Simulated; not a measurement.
Saddle point of CH$_{6}$N$_{2}$O$_{2}$, singlet (CH₃NO₂ ([NH2][C]([O])[OH]) + NH₃ → CH₃NO₂ ([NH][C]([OH])[OH]) + NH₃; bonds formed: H1–N7, O5–H6; bonds broken: H1–N2, H6–N7), PBE0-D4/def2-TZVP structure:

```
11
angstrom
H 0.0742 -1.2795 0.1339
N 1.1630 -0.1785 -0.2606
C 0.4987 0.9384 -0.2323
O 1.1390 2.0944 -0.5246
O -0.7380 1.0412 0.0551
H -1.1352 -0.2618 0.3061
N -0.9834 -1.3991 0.4044
H 2.1313 -0.0398 -0.5116
H 0.4737 2.7882 -0.4459
H -1.1169 -1.7563 1.3410
H -1.5062 -1.9472 -0.2657
```

Energies are electronic, without zero-point energy. Barriers and step energies count from the start structure reached by relaxing down the imaginary mode; all methods use the PBE0-D4 structures, on which another method's saddle can fall below an end. Program: an electronic-structure code. Basis: def2-TZVPP, with def2-QZVPP for the basis limit. Cores are frozen in the correlated methods. B3LYP uses VWN-RPA correlation. Extrapolation: Hartree–Fock as exp(−7.88 √X), correlation as X^−2.97.

```tsv
method	barrier (kcal/mol)	step energy (kcal/mol)
SPW92	10.73	11.17
PBE-D4	17.64	13.61
BLYP-D4	20.22	14.37
r2SCAN-D4	19.25	14.18
B97M-V	24.09	15.10
PBE0-D4	20.29	14.27
B3LYP-D4	?	14.87
r2SCAN0-D4	?	14.59
BHLYP-D4	25.46	15.76
CAM-B3LYP-D4	22.31	14.91
wB97X-V	23.11	15.08
wB97M-V	23.12	14.53
B2PLYP	22.87	15.07
PBE-QIDH	21.88	14.70
RPA on PBE	22.87	13.61
HF	?	18.55
MP2	21.74	14.37
CCSD	24.95	14.58
CCSD(T)	22.89	13.89
```

Task: Fill in the withheld barriers. (Judge from chemistry; the value comes from the calculation.)

Result: By the calculation: B3LYP-D4 22.13; r2SCAN0-D4 21.23; HF 34.28 kcal/mol. Each is the energy of the saddle less that of the start structure, by the same method.

For comparison, the barrier by CCSD(T) at an estimated basis limit (MP2 extrapolated from triple and quadruple zeta, plus CCSD(T) − MP2 in triple zeta) is 22.75 kcal/mol.

The T1 diagnostic stays at or below 0.014.

Labels in which every atom is bracketed show which atoms are joined, not bond orders.

For scale, one of the runs: CCSD(T)/def2-TZVPP, 239 basis functions, launched by `dft run in.yaml --threads 4 --pin off --events-out ev --progress --plain --max-ram 9574MiB`. Hardware: 4 CPU threads of a Oxide Virtual Turin-like, shared host. Wall time 98 s; peak host memory 5 GiB.
